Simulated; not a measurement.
# Molecular dynamics of CH₇FSi

The input (input.yaml):

```yaml
crystal:
  periodic: [false, false, false]
  atoms:
    - { symbol: Si, position_ang: [-0.250882, 0.091684, 0.02336] }
    - { symbol: C, position_ang: [-0.031324, 0.009819, 2.18534] }
    - { symbol: H, position_ang: [-0.700497, -0.019732, 3.070215] }
    - { symbol: H, position_ang: [0.571737, -0.907506, 2.222683] }
    - { symbol: H, position_ang: [0.608328, 0.894419, 2.306323] }
    - { symbol: H, position_ang: [1.254811, 0.068058, 0.016129] }
    - { symbol: H, position_ang: [-0.549578, 1.390127, -0.635345] }
    - { symbol: H, position_ang: [-0.59599, -1.165639, -0.689691] }
    - { symbol: F, position_ang: [-2.07368, 0.120221, 0.739272] }
    - { symbol: H, position_ang: [-1.222125, 0.070849, 1.584915] }
basis:
  gaussian: { orbitals: def2-SVP }
hamiltonian:
  xc: b3lyp
md:
  timestep: 0.5
  n_steps: 200
  ensemble: nve
  temperature: 300.0
  initial_velocities: maxwell_boltzmann
  seed: 11276
```

Command:

```bash
$ dft run input.yaml --threads 1 --pin off --max-ram 2048MiB --backend cpu --events-out ev --progress --plain --runs-dir out
```

It starts at the highest image of a converged band. Of that band: Neighbouring images differ by up to 1.6 eV, so the band resolves the path poorly. A vibrational analysis at the climbing image gives one clearly imaginary mode, 1087i cm⁻¹: a first-order saddle point.

Output, in part (one step line in 3, the closing report, with atoms numbered from 0):

```
md step     0: t =     0.00 fs  T =   300.0 K  F+E_penalty+E_count = -11739.23388466 eV  E_kin = 0.310224 eV  conserved = -11738.92366066 eV  (23 SCF iters)
md step     3: t =     1.50 fs  T =   271.6 K  F+E_penalty+E_count = -11739.20421305 eV  E_kin = 0.280874 eV  conserved = -11738.92333869 eV  (24 SCF iters)
md step     6: t =     3.00 fs  T =   221.7 K  F+E_penalty+E_count = -11739.15226867 eV  E_kin = 0.229227 eV  conserved = -11738.92304212 eV  (24 SCF iters)
md step     9: t =     4.50 fs  T =   188.8 K  F+E_penalty+E_count = -11739.11841284 eV  E_kin = 0.195218 eV  conserved = -11738.92319452 eV  (24 SCF iters)
md step    12: t =     6.00 fs  T =   164.1 K  F+E_penalty+E_count = -11739.09292654 eV  E_kin = 0.169734 eV  conserved = -11738.92319219 eV  (24 SCF iters)
md step    15: t =     7.50 fs  T =   155.8 K  F+E_penalty+E_count = -11739.08391692 eV  E_kin = 0.161113 eV  conserved = -11738.92280378 eV  (25 SCF iters)
md step    18: t =     9.00 fs  T =   205.1 K  F+E_penalty+E_count = -11739.13505924 eV  E_kin = 0.212051 eV  conserved = -11738.92300863 eV  (25 SCF iters)
md step    21: t =    10.50 fs  T =   290.0 K  F+E_penalty+E_count = -11739.22326868 eV  E_kin = 0.299875 eV  conserved = -11738.92339391 eV  (25 SCF iters)
md step    24: t =    12.00 fs  T =   367.3 K  F+E_penalty+E_count = -11739.30302421 eV  E_kin = 0.379840 eV  conserved = -11738.92318465 eV  (25 SCF iters)
md step    27: t =    13.50 fs  T =   455.8 K  F+E_penalty+E_count = -11739.39440293 eV  E_kin = 0.471358 eV  conserved = -11738.92304485 eV  (24 SCF iters)
md step    30: t =    15.00 fs  T =   572.1 K  F+E_penalty+E_count = -11739.51486394 eV  E_kin = 0.591595 eV  conserved = -11738.92326896 eV  (24 SCF iters)
md step    33: t =    16.50 fs  T =   692.3 K  F+E_penalty+E_count = -11739.63939111 eV  E_kin = 0.715915 eV  conserved = -11738.92347589 eV  (24 SCF iters)
md step    36: t =    18.00 fs  T =   795.1 K  F+E_penalty+E_count = -11739.74568790 eV  E_kin = 0.822195 eV  conserved = -11738.92349261 eV  (24 SCF iters)
md step    39: t =    19.50 fs  T =   892.3 K  F+E_penalty+E_count = -11739.84583777 eV  E_kin = 0.922758 eV  conserved = -11738.92307982 eV  (24 SCF iters)
md step    42: t =    21.00 fs  T =  1039.5 K  F+E_penalty+E_count = -11739.99810471 eV  E_kin = 1.074956 eV  conserved = -11738.92314871 eV  (24 SCF iters)
md step    45: t =    22.50 fs  T =  1219.8 K  F+E_penalty+E_count = -11740.18546112 eV  E_kin = 1.261403 eV  conserved = -11738.92405835 eV  (24 SCF iters)
md step    48: t =    24.00 fs  T =  1339.6 K  F+E_penalty+E_count = -11740.30885783 eV  E_kin = 1.385297 eV  conserved = -11738.92356071 eV  (24 SCF iters)
md step    51: t =    25.50 fs  T =  1444.4 K  F+E_penalty+E_count = -11740.41661937 eV  E_kin = 1.493642 eV  conserved = -11738.92297772 eV  (24 SCF iters)
md step    54: t =    27.00 fs  T =  1604.9 K  F+E_penalty+E_count = -11740.58287554 eV  E_kin = 1.659618 eV  conserved = -11738.92325799 eV  (23 SCF iters)
md step    57: t =    28.50 fs  T =  1793.0 K  F+E_penalty+E_count = -11740.77782793 eV  E_kin = 1.854073 eV  conserved = -11738.92375537 eV  (24 SCF iters)
md step    60: t =    30.00 fs  T =  1958.3 K  F+E_penalty+E_count = -11740.94841184 eV  E_kin = 2.025018 eV  conserved = -11738.92339376 eV  (24 SCF iters)
md step    63: t =    31.50 fs  T =  2132.5 K  F+E_penalty+E_count = -11741.12875244 eV  E_kin = 2.205223 eV  conserved = -11738.92352931 eV  (22 SCF iters)
md step    66: t =    33.00 fs  T =  2297.9 K  F+E_penalty+E_count = -11741.30018972 eV  E_kin = 2.376170 eV  conserved = -11738.92402015 eV  (22 SCF iters)
md step    69: t =    34.50 fs  T =  2407.5 K  F+E_penalty+E_count = -11741.41297877 eV  E_kin = 2.489568 eV  conserved = -11738.92341051 eV  (23 SCF iters)
md step    72: t =    36.00 fs  T =  2521.9 K  F+E_penalty+E_count = -11741.53104503 eV  E_kin = 2.607795 eV  conserved = -11738.92324992 eV  (23 SCF iters)
md step    75: t =    37.50 fs  T =  2662.6 K  F+E_penalty+E_count = -11741.67711568 eV  E_kin = 2.753359 eV  conserved = -11738.92375704 eV  (23 SCF iters)
md step    78: t =    39.00 fs  T =  2768.4 K  F+E_penalty+E_count = -11741.78694594 eV  E_kin = 2.862760 eV  conserved = -11738.92418608 eV  (23 SCF iters)
md step    81: t =    40.50 fs  T =  2794.4 K  F+E_penalty+E_count = -11741.81322248 eV  E_kin = 2.889662 eV  conserved = -11738.92356031 eV  (24 SCF iters)
md step    84: t =    42.00 fs  T =  2811.8 K  F+E_penalty+E_count = -11741.83079657 eV  E_kin = 2.907637 eV  conserved = -11738.92315974 eV  (23 SCF iters)
md step    87: t =    43.50 fs  T =  2859.5 K  F+E_penalty+E_count = -11741.88080414 eV  E_kin = 2.956912 eV  conserved = -11738.92389178 eV  (26 SCF iters)
md step    90: t =    45.00 fs  T =  2865.9 K  F+E_penalty+E_count = -11741.88723463 eV  E_kin = 2.963577 eV  conserved = -11738.92365806 eV  (23 SCF iters)
md step    93: t =    46.50 fs  T =  2845.1 K  F+E_penalty+E_count = -11741.86534748 eV  E_kin = 2.942063 eV  conserved = -11738.92328462 eV  (23 SCF iters)
md step    96: t =    48.00 fs  T =  2841.8 K  F+E_penalty+E_count = -11741.86194036 eV  E_kin = 2.938652 eV  conserved = -11738.92328797 eV  (24 SCF iters)
md step    99: t =    49.50 fs  T =  2855.8 K  F+E_penalty+E_count = -11741.87662850 eV  E_kin = 2.953086 eV  conserved = -11738.92354261 eV  (24 SCF iters)
md step   102: t =    51.00 fs  T =  2861.4 K  F+E_penalty+E_count = -11741.88230777 eV  E_kin = 2.958926 eV  conserved = -11738.92338149 eV  (24 SCF iters)
md step   105: t =    52.50 fs  T =  2877.8 K  F+E_penalty+E_count = -11741.89917806 eV  E_kin = 2.975887 eV  conserved = -11738.92329099 eV  (27 SCF iters)
md step   108: t =    54.00 fs  T =  2903.7 K  F+E_penalty+E_count = -11741.92667588 eV  E_kin = 3.002700 eV  conserved = -11738.92397546 eV  (26 SCF iters)
md step   111: t =    55.50 fs  T =  2874.3 K  F+E_penalty+E_count = -11741.89572524 eV  E_kin = 2.972220 eV  conserved = -11738.92350482 eV  (27 SCF iters)
md step   114: t =    57.00 fs  T =  2832.4 K  F+E_penalty+E_count = -11741.85195941 eV  E_kin = 2.928888 eV  conserved = -11738.92307129 eV  (24 SCF iters)
md step   117: t =    58.50 fs  T =  2833.4 K  F+E_penalty+E_count = -11741.85316140 eV  E_kin = 2.929992 eV  conserved = -11738.92316899 eV  (24 SCF iters)
md step   120: t =    60.00 fs  T =  2866.7 K  F+E_penalty+E_count = -11741.88793809 eV  E_kin = 2.964411 eV  conserved = -11738.92352728 eV  (24 SCF iters)
md step   123: t =    61.50 fs  T =  2891.1 K  F+E_penalty+E_count = -11741.91312102 eV  E_kin = 2.989616 eV  conserved = -11738.92350454 eV  (24 SCF iters)
md step   126: t =    63.00 fs  T =  2911.8 K  F+E_penalty+E_count = -11741.93421643 eV  E_kin = 3.011034 eV  conserved = -11738.92318206 eV  (24 SCF iters)
md step   129: t =    64.50 fs  T =  2955.7 K  F+E_penalty+E_count = -11741.98002419 eV  E_kin = 3.056392 eV  conserved = -11738.92363191 eV  (24 SCF iters)
md step   132: t =    66.00 fs  T =  2983.7 K  F+E_penalty+E_count = -11742.00894423 eV  E_kin = 3.085427 eV  conserved = -11738.92351771 eV  (23 SCF iters)
md step   135: t =    67.50 fs  T =  2997.0 K  F+E_penalty+E_count = -11742.02272584 eV  E_kin = 3.099154 eV  conserved = -11738.92357143 eV  (23 SCF iters)
md step   138: t =    69.00 fs  T =  2991.3 K  F+E_penalty+E_count = -11742.01692947 eV  E_kin = 3.093263 eV  conserved = -11738.92366693 eV  (22 SCF iters)
md step   141: t =    70.50 fs  T =  2955.7 K  F+E_penalty+E_count = -11741.97999041 eV  E_kin = 3.056423 eV  conserved = -11738.92356743 eV  (22 SCF iters)
md step   144: t =    72.00 fs  T =  2901.3 K  F+E_penalty+E_count = -11741.92353738 eV  E_kin = 3.000126 eV  conserved = -11738.92341121 eV  (22 SCF iters)
md step   147: t =    73.50 fs  T =  2854.4 K  F+E_penalty+E_count = -11741.87481228 eV  E_kin = 2.951678 eV  conserved = -11738.92313428 eV  (22 SCF iters)
md step   150: t =    75.00 fs  T =  2840.0 K  F+E_penalty+E_count = -11741.86032183 eV  E_kin = 2.936791 eV  conserved = -11738.92353046 eV  (23 SCF iters)
md step   153: t =    76.50 fs  T =  2824.9 K  F+E_penalty+E_count = -11741.84449129 eV  E_kin = 2.921187 eV  conserved = -11738.92330401 eV  (22 SCF iters)
md step   156: t =    78.00 fs  T =  2826.3 K  F+E_penalty+E_count = -11741.84582258 eV  E_kin = 2.922660 eV  conserved = -11738.92316260 eV  (23 SCF iters)
md step   159: t =    79.50 fs  T =  2861.7 K  F+E_penalty+E_count = -11741.88252449 eV  E_kin = 2.959208 eV  conserved = -11738.92331615 eV  (22 SCF iters)
md step   162: t =    81.00 fs  T =  2914.9 K  F+E_penalty+E_count = -11741.93763047 eV  E_kin = 3.014281 eV  conserved = -11738.92334931 eV  (22 SCF iters)
md step   165: t =    82.50 fs  T =  2976.0 K  F+E_penalty+E_count = -11742.00096222 eV  E_kin = 3.077438 eV  conserved = -11738.92352408 eV  (23 SCF iters)
md step   168: t =    84.00 fs  T =  3026.6 K  F+E_penalty+E_count = -11742.05331671 eV  E_kin = 3.129741 eV  conserved = -11738.92357567 eV  (22 SCF iters)
md step   171: t =    85.50 fs  T =  3050.1 K  F+E_penalty+E_count = -11742.07799904 eV  E_kin = 3.154082 eV  conserved = -11738.92391687 eV  (23 SCF iters)
md step   174: t =    87.00 fs  T =  3015.9 K  F+E_penalty+E_count = -11742.04221365 eV  E_kin = 3.118701 eV  conserved = -11738.92351273 eV  (22 SCF iters)
md step   177: t =    88.50 fs  T =  2962.6 K  F+E_penalty+E_count = -11741.98697587 eV  E_kin = 3.063582 eV  conserved = -11738.92339363 eV  (23 SCF iters)
md step   180: t =    90.00 fs  T =  2905.8 K  F+E_penalty+E_count = -11741.92850184 eV  E_kin = 3.004838 eV  conserved = -11738.92366432 eV  (23 SCF iters)
md step   183: t =    91.50 fs  T =  2823.0 K  F+E_penalty+E_count = -11741.84248509 eV  E_kin = 2.919189 eV  conserved = -11738.92329620 eV  (22 SCF iters)
md step   186: t =    93.00 fs  T =  2753.2 K  F+E_penalty+E_count = -11741.77008703 eV  E_kin = 2.847067 eV  conserved = -11738.92302048 eV  (23 SCF iters)
md step   189: t =    94.50 fs  T =  2735.3 K  F+E_penalty+E_count = -11741.75151184 eV  E_kin = 2.828499 eV  conserved = -11738.92301314 eV  (22 SCF iters)
md step   192: t =    96.00 fs  T =  2765.2 K  F+E_penalty+E_count = -11741.78288158 eV  E_kin = 2.859390 eV  conserved = -11738.92349200 eV  (22 SCF iters)
md step   195: t =    97.50 fs  T =  2793.3 K  F+E_penalty+E_count = -11741.81183144 eV  E_kin = 2.888496 eV  conserved = -11738.92333581 eV  (23 SCF iters)
md step   198: t =    99.00 fs  T =  2832.5 K  F+E_penalty+E_count = -11741.85208697 eV  E_kin = 2.928982 eV  conserved = -11738.92310458 eV  (22 SCF iters)
md step   200: t =   100.00 fs  T =  2878.7 K  F+E_penalty+E_count = -11741.90022579 eV  E_kin = 2.976820 eV  conserved = -11738.92340532 eV  (24 SCF iters)
Total energy: -11741.90054682 eV, -431.5068861495 hartree
Atom 0 at    -0.929807     0.202583    -1.405005 Å, force     0.253180     0.995761     2.682326 eV/Å
Atom 1 at     0.862355    -0.158408     5.759153 Å, force    -0.698263     1.141590    -0.806008 eV/Å
Atom 2 at     1.866430    -0.291826     6.127123 Å, force     0.568463    -0.181704     0.614097 eV/Å
Atom 3 at     0.076825    -0.560991     6.412525 Å, force     0.191941     0.051843     0.221013 eV/Å
Atom 4 at     0.805146    -0.684285     4.799306 Å, force    -0.102588     0.013083    -0.209670 eV/Å
Atom 5 at     0.247453     1.063154    -1.063276 Å, force    -0.007240    -0.058311    -0.070150 eV/Å
Atom 6 at    -1.649857     1.019701    -2.393223 Å, force    -0.524874    -0.367410    -0.289985 eV/Å
Atom 7 at    -0.358527    -1.097853    -1.719476 Å, force    -0.239724    -0.618637    -0.495940 eV/Å
Atom 8 at    -1.758025     0.059121     0.067887 Å, force     0.518683     0.048438    -1.826474 eV/Å
Atom 9 at     0.697346     0.948913     5.579122 Å, force     0.040422    -1.024652     0.180791 eV/Å
Dipole moment:     0.084774    -0.040613    -0.387553 e Å
```

The run went to its last step. The conserved energy stayed within 0.089 meV per atom of its start (net change 0.026 meV per atom), so the integration is sound. The kinetic energy rose, since the run started high on the potential surface and went downhill. It ends in pieces (CH4 + FH3Si), so much of that is their flight and rotation, not heat. A run of 0.1 ps of so small a system gives no equilibrium averages. The orbitals stay closed-shell, which can raise the energy where a bond breaks towards radicals; this wasn't checked here.

Between its relaxed ends the band would form Si1–F9, C2–H10 and break Si1–C2, F9–H10. These pairs go: Si1–F9 1.96 → 1.70 Å, C2–H10 1.33 → 1.13 Å, Si1–C2 2.17 → 7.39 Å, F9–H10 1.20 → 6.10 Å. In the last frame they stand as after the step (other bonds may differ from the relaxed reactants and products). It ends as CH4 + FH3Si. Pairs count as bonded within 1.25 times the sum of covalent radii (0.12 Å more for H–H).

Last frame:

```xyz
10
Properties=species:S:1:pos:R:3
Si -0.930 0.203 -1.405
C 0.862 -0.158 5.759
H 1.866 -0.292 6.127
H 0.077 -0.561 6.412
H 0.805 -0.684 4.799
H 0.247 1.063 -1.063
H -1.650 1.020 -2.393
H -0.358 -1.098 -1.720
F -1.758 0.059 0.068
H 0.697 0.949 5.579
```

The run took 8 min on 1 thread of Arm Neoverse V1 (shared host), peak memory 0.17 GiB.
